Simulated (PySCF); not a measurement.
All runs: PySCF with density fitting, gas phase, non-relativistic, closed shells, each molecule at its own PBE0-D3(BJ)/def2-SVP geometry. PBE0: 25 % exact exchange; LDA: no exact exchange.

Lowest singlet excitation energy (eV):

```csv
molecule,PBE0/def2-SVPD,LDA/def2-SVPD
C1C[C@H]2C[C@@H]12,7.14,6.55
C=C1CCC1,6.72,6.18
C=CC1CC1,6.77,6.17
C=C/C=C\C,5.63,5.33
C=C/C=C/C,5.70,5.43
C1CC12CC2,7.75,?
C=CC(=C)C,5.75,5.48
```

Task: Predict the missing value of `C1CC12CC2` from the other molecules.

Result: The functional change moves the other 6 molecules by -0.43 eV on average (standard deviation 0.16), which puts `C1CC12CC2` at 7.75 − 0.43 = 7.32 eV. A straight line through the pairs, y = 0.760x + 1.08, gives 6.97 eV. The run gave 7.18 eV: the mean change misses by 0.14, the line by 0.21 eV.

Task: Which of the two rules would one have trusted beforehand?

Result: Leaving out each listed molecule in turn and predicting it from the rest, the mean change misses by 0.178 eV on average and the line by 0.048; so the fitted line, and for `C1CC12CC2` it wasn't the closer one.

Task: How even is the effect, and which conclusions about the order would change?

Result: Among the 6 molecules with both values given it runs from -0.60 eV for `C=CC1CC1` to -0.27 eV for `C=CC(=C)C`; `C1CC12CC2` moves by -0.57 eV, inside this range. The change is of one sign for all of them. Of the 15 pairs among the 6, 1 changes order, the widest-spaced at PBE0/def2-SVPD being `C=CC1CC1` and `C=C1CCC1`, 0.05 eV apart there.

The figures describe these molecules alone; neither level is taken as the truth.

Wall time of the runs with 13 atoms in the input: TDDFT PBE0/def2-SVPD (7 runs), 20 to 79 s each; TDDFT LDA/def2-SVPD (7 runs), 16 to 58 s each. They ran on one thread of Arm Neoverse N1 or Arm Neoverse V1 (where recorded). The times give a sense of scale, and aren't a controlled comparison. Some hosts were shared with other jobs, which can slow a run.
